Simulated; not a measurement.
## Nudged elastic band run: CH$_{4}$OS$_{2}$

The input (input.yaml):

```yaml
crystal:
  periodic: [false, false, false]
  atoms:
    - { symbol: C, position_ang: [-0.403053, 1.112775, -0.489956] }
    - { symbol: S, position_ang: [0.304686, 0.784059, 1.176909] }
    - { symbol: S, position_ang: [1.492517, -0.910676, 0.752021] }
    - { symbol: O, position_ang: [0.356916, -2.238878, 1.015708] }
    - { symbol: H, position_ang: [0.382574, 1.247252, -1.259249] }
    - { symbol: H, position_ang: [-0.989176, 2.049235, -0.429875] }
    - { symbol: H, position_ang: [-1.08546, 0.306894, -0.826136] }
    - { symbol: H, position_ang: [-0.059025, -2.350661, 0.060569] }
basis:
  gaussian: { orbitals: STO-3G }
hamiltonian:
  xc: pbe
  dispersion: d4
neb:
  order_check: false
  images: 7
  f_tol: 0.03
  max_iterations: 60
  final_atoms:
    - { symbol: C, position_ang: [-0.45376516, 1.22308762, -0.5042233] }
    - { symbol: S, position_ang: [0.38000518, 0.65301797, 1.03272666] }
    - { symbol: S, position_ang: [-0.35240447, -1.3260528, 1.14247342] }
    - { symbol: O, position_ang: [0.7614123, -2.18930019, 0.0770929] }
    - { symbol: H, position_ang: [-0.13727492, 0.63600759, -1.38877117] }
    - { symbol: H, position_ang: [-0.1714696, 2.27953582, -0.67307246] }
    - { symbol: H, position_ang: [-1.55731503, 1.16803155, -0.42597689] }
    - { symbol: H, position_ang: [1.5307907, -2.44432755, 0.73974183] }
  initial_path:
    images:
      - { positions_ang: [[-0.403053, 1.112775, -0.489956], [0.304686, 0.784059, 1.176909], [1.492517, -0.910676, 0.752021], [0.356916, -2.238878, 1.015708], [0.382574, 1.247252, -1.259249], [-0.989176, 2.049235, -0.429875], [-1.08546, 0.306894, -0.826136], [-0.059025, -2.350661, 0.060569]] }
      - { positions_ang: [[-0.41756205, 1.06936078, -0.46715823], [0.37996626, 0.83749856, 1.1555141], [1.36187539, -0.91831756, 0.93099473], [0.30350028, -2.13012674, 0.83917112], [0.2865309, 1.0095375, -1.22994138], [-0.87334295, 2.02606581, -0.51447799], [-1.17618542, 0.37479628, -0.65155419], [0.1351966, -2.26881461, -0.06255715]] }
      - { positions_ang: [[-0.43207111, 1.02594656, -0.44436046], [0.45524651, 0.89093811, 1.1341192], [1.23123378, -0.92595912, 1.10996846], [0.25008456, -2.02137549, 0.66263423], [0.1904878, 0.771823, -1.20063376], [-0.75750991, 2.00289662, -0.59908099], [-1.26691085, 0.44269855, -0.47697238], [0.32941821, -2.18696823, -0.1856833]] }
      - { positions_ang: [[-0.44658016, 0.98253234, -0.4215627], [0.53052677, 0.94437767, 1.1127243], [1.10059218, -0.93360069, 1.28894219], [0.19666884, -1.91262423, 0.48609735], [0.09444471, 0.5341085, -1.17132615], [-0.64167686, 1.97972742, -0.68368398], [-1.35763627, 0.51060083, -0.30239057], [0.52363981, -2.10512184, -0.30880945]] }
      - { positions_ang: [[-0.46108922, 0.93911812, -0.39876493], [0.60580703, 0.99781723, 1.0913294], [0.96995057, -0.94124225, 1.46791592], [0.14325311, -1.80387298, 0.30956047], [-0.00159839, 0.296394, -1.14201853], [-0.52584382, 1.95655823, -0.76828698], [-1.4483617, 0.5785031, -0.12780876], [0.71786142, -2.02327545, -0.4319356]] }
      - { positions_ang: [[-0.4592582, 1.01011049, -0.42512952], [0.54935656, 0.91161741, 1.07667872], [0.63936181, -1.03744489, 1.3865553], [0.29779291, -1.90022978, 0.25144358], [-0.03551753, 0.3812974, -1.20370669], [-0.43725026, 2.03730263, -0.74448335], [-1.47560003, 0.72588521, -0.20235079], [0.92109374, -2.12853848, -0.13901624]] }
      - { positions_ang: [[-0.45742719, 1.08110287, -0.45149411], [0.4929061, 0.8254176, 1.06202803], [0.30877305, -1.13364753, 1.30519467], [0.45233271, -1.99658658, 0.19332669], [-0.06943666, 0.4662008, -1.26539485], [-0.34865671, 2.11804703, -0.72067972], [-1.50283836, 0.87326733, -0.27689282], [1.12432606, -2.2338015, 0.15390311]] }
      - { positions_ang: [[-0.45559618, 1.15209524, -0.47785871], [0.43645564, 0.73921778, 1.04737735], [-0.02181571, -1.22985017, 1.22383404], [0.6068725, -2.09294339, 0.13520979], [-0.10335579, 0.55110419, -1.32708301], [-0.26006315, 2.19879142, -0.69687609], [-1.53007669, 1.02064944, -0.35143486], [1.32755838, -2.33906453, 0.44682247]] }
      - { positions_ang: [[-0.45376516, 1.22308762, -0.5042233], [0.38000518, 0.65301797, 1.03272666], [-0.35240447, -1.3260528, 1.14247342], [0.7614123, -2.18930019, 0.0770929], [-0.13727492, 0.63600759, -1.38877117], [-0.1714696, 2.27953582, -0.67307246], [-1.55731503, 1.16803155, -0.42597689], [1.5307907, -2.44432755, 0.73974183]] }
```

Run as:

```bash
$ dft run input.yaml --threads 1 --pin off --max-ram 2048MiB --backend cpu --events-out ev --progress --plain --runs-dir out
```

Output, in part (warnings, iteration lines, the closing report on the highest movable image, with atoms numbered from 0):

```
NEB end point (image 0): max|allowed force component| = 1.109e-2 eV/Å (the criterion of neb.relax_end_points is 1.000e-2)
NEB end point (image 8): max|allowed force component| = 5.251e-3 eV/Å (the criterion of neb.relax_end_points is 1.000e-2)
NEB iter   1: max|band force component| = 3.870e1 eV/Å  barrier→ = 8.4244 eV  barrier← = 8.4463 eV  Δτ_max = 0.1945 Å  (195 SCF iters)
NEB iter   2: max|band force component| = 9.693e0 eV/Å  barrier→ = 1.2217 eV  barrier← = 1.2436 eV  Δτ_max = 0.1995 Å  (208 SCF iters)
NEB iter   3: max|band force component| = 3.777e0 eV/Å  barrier→ = 0.4387 eV  barrier← = 0.4605 eV  Δτ_max = 0.1997 Å  (199 SCF iters)
NEB iter   4: max|band force component| = 1.812e0 eV/Å  barrier→ = 0.4847 eV  barrier← = 0.5065 eV  Δτ_max = 0.1359 Å  (220 SCF iters)
NEB iter   5: max|band force component| = 7.557e-1 eV/Å  barrier→ = 0.3670 eV  barrier← = 0.3889 eV  Δτ_max = 0.1224 Å  (199 SCF iters)
NEB iter   6: max|band force component| = 6.051e-1 eV/Å  barrier→ = 0.3816 eV  barrier← = 0.4034 eV  Δτ_max = 0.0565 Å  (188 SCF iters)
NEB iter   7: max|band force component| = 2.691e-1 eV/Å  barrier→ = 0.3617 eV  barrier← = 0.3836 eV  CI = image 4  Δτ_max = 0.0653 Å  (179 SCF iters)
NEB iter   8: max|band force component| = 1.327e-1 eV/Å  barrier→ = 0.3609 eV  barrier← = 0.3828 eV  CI = image 4  Δτ_max = 0.0938 Å  (190 SCF iters)
NEB iter   9: max|band force component| = 8.597e-2 eV/Å  barrier→ = 0.3582 eV  barrier← = 0.3801 eV  CI = image 4  Δτ_max = 0.1611 Å  (182 SCF iters)
NEB iter  10: max|band force component| = 2.725e-1 eV/Å  barrier→ = 0.3508 eV  barrier← = 0.3726 eV  CI = image 4  Δτ_max = 0.0813 Å  (177 SCF iters)
NEB iter  11: max|band force component| = 2.382e-1 eV/Å  barrier→ = 0.3429 eV  barrier← = 0.3648 eV  CI = image 4  Δτ_max = 0.0813 Å  (176 SCF iters)
NEB iter  12: max|band force component| = 2.447e-1 eV/Å  barrier→ = 0.3318 eV  barrier← = 0.3536 eV  CI = image 4  Δτ_max = 0.0407 Å  (181 SCF iters)
NEB iter  13: max|band force component| = 2.145e-1 eV/Å  barrier→ = 0.3248 eV  barrier← = 0.3467 eV  CI = image 4  Δτ_max = 0.0406 Å  (187 SCF iters)
NEB iter  14: max|band force component| = 2.420e-1 eV/Å  barrier→ = 0.3171 eV  barrier← = 0.3389 eV  CI = image 4  Δτ_max = 0.0813 Å  (181 SCF iters)
NEB iter  15: max|band force component| = 3.113e-1 eV/Å  barrier→ = 0.2992 eV  barrier← = 0.3211 eV  CI = image 4  Δτ_max = 0.1623 Å  (185 SCF iters)
NEB iter  16: max|band force component| = 4.489e-1 eV/Å  barrier→ = 0.2597 eV  barrier← = 0.2815 eV  CI = image 4  Δτ_max = 0.0815 Å  (178 SCF iters)
NEB iter  17: max|band force component| = 5.027e-1 eV/Å  barrier→ = 0.2436 eV  barrier← = 0.2654 eV  CI = image 4  Δτ_max = 0.1626 Å  (187 SCF iters)
NEB iter  18: max|band force component| = 4.368e-1 eV/Å  barrier→ = 0.2381 eV  barrier← = 0.2599 eV  CI = image 4  Δτ_max = 0.1603 Å  (180 SCF iters)
NEB iter  19: max|band force component| = 2.559e-1 eV/Å  barrier→ = 0.2316 eV  barrier← = 0.2535 eV  CI = image 4  Δτ_max = 0.1600 Å  (179 SCF iters)
NEB iter  20: max|band force component| = 1.944e-1 eV/Å  barrier→ = 0.2284 eV  barrier← = 0.2503 eV  CI = image 4  Δτ_max = 0.1609 Å  (179 SCF iters)
NEB iter  21: max|band force component| = 2.505e-1 eV/Å  barrier→ = 0.2321 eV  barrier← = 0.2540 eV  CI = image 4  Δτ_max = 0.0810 Å  (183 SCF iters)
NEB iter  22: max|band force component| = 1.612e-1 eV/Å  barrier→ = 0.2281 eV  barrier← = 0.2499 eV  CI = image 4  Δτ_max = 0.0346 Å  (188 SCF iters)
NEB iter  23: max|band force component| = 8.130e-2 eV/Å  barrier→ = 0.2277 eV  barrier← = 0.2495 eV  CI = image 4  Δτ_max = 0.0652 Å  (191 SCF iters)
NEB iter  24: max|band force component| = 8.620e-2 eV/Å  barrier→ = 0.2276 eV  barrier← = 0.2495 eV  CI = image 4  Δτ_max = 0.0709 Å  (161 SCF iters)
NEB iter  25: max|band force component| = 6.814e-2 eV/Å  barrier→ = 0.2276 eV  barrier← = 0.2495 eV  CI = image 4  Δτ_max = 0.0812 Å  (148 SCF iters)
NEB iter  26: max|band force component| = 6.498e-2 eV/Å  barrier→ = 0.2276 eV  barrier← = 0.2494 eV  CI = image 4  Δτ_max = 0.0404 Å  (148 SCF iters)
NEB iter  27: max|band force component| = 5.927e-2 eV/Å  barrier→ = 0.2276 eV  barrier← = 0.2494 eV  CI = image 4  Δτ_max = 0.0051 Å  (146 SCF iters)
NEB iter  28: max|band force component| = 3.333e-2 eV/Å  barrier→ = 0.2276 eV  barrier← = 0.2494 eV  CI = image 4  Δτ_max = 0.0042 Å  (122 SCF iters)
NEB iter  29: max|band force component| = 1.432e-2 eV/Å  barrier→ = 0.2276 eV  barrier← = 0.2494 eV  CI = image 4  Δτ_max = 0.0000 Å  (284 SCF iters)
Total energy: -24524.16822613 eV, -901.2465592320 hartree
Atom 0 at    -0.262600     0.932284    -0.469992 Å, force     0.000207    -0.000579     0.000225 eV/Å
Atom 1 at     0.848388     1.163275     0.948018 Å, force    -0.000025    -0.000247     0.000062 eV/Å
Atom 2 at     0.975725    -0.964927     1.517468 Å, force    -0.000121     0.000534    -0.000691 eV/Å
Atom 3 at    -0.296944    -1.642334     0.518864 Å, force    -0.000169    -0.000375     0.000146 eV/Å
Atom 4 at     0.243467     1.068849    -1.446161 Å, force     0.000155     0.000218     0.000051 eV/Å
Atom 5 at    -1.122743     1.625101    -0.417644 Å, force    -0.000015    -0.000169    -0.000021 eV/Å
Atom 6 at    -0.638700    -0.123656    -0.384952 Å, force    -0.000079     0.000420    -0.000038 eV/Å
Atom 7 at     0.253386    -2.058592    -0.265611 Å, force     0.000047     0.000198     0.000266 eV/Å
Dipole moment:     0.063273    -0.226705    -0.267577 e Å
```

It converged. Beside the main top the profile has a ripple of under 15 meV (maxima at images 4, 6), which may be a very shallow well or noise. A vibrational analysis at the climbing image gives one clearly imaginary mode, 86i cm⁻¹: a first-order saddle point. Limits of this set-up: minimal basis.

Final band (atoms are numbered from 1 in the order of the input):

```tsv
image	path coordinate (Å)	energy (eV)	dihedral C1–S2–S3–O4 (°)
0	0.00	0.000	-89
1	0.51	0.028	-74
2	1.01	0.112	-57
3	1.52	0.194	-37
4	2.02	0.228	-11
5	3.69	0.036	61
6	5.37	0.049	107
7	7.04	0.014	85
8	8.71	-0.022	84
```

Time of the run: 4.7 min on 1 thread of Arm Neoverse V1, on a shared host, peak memory 0.09 GiB.
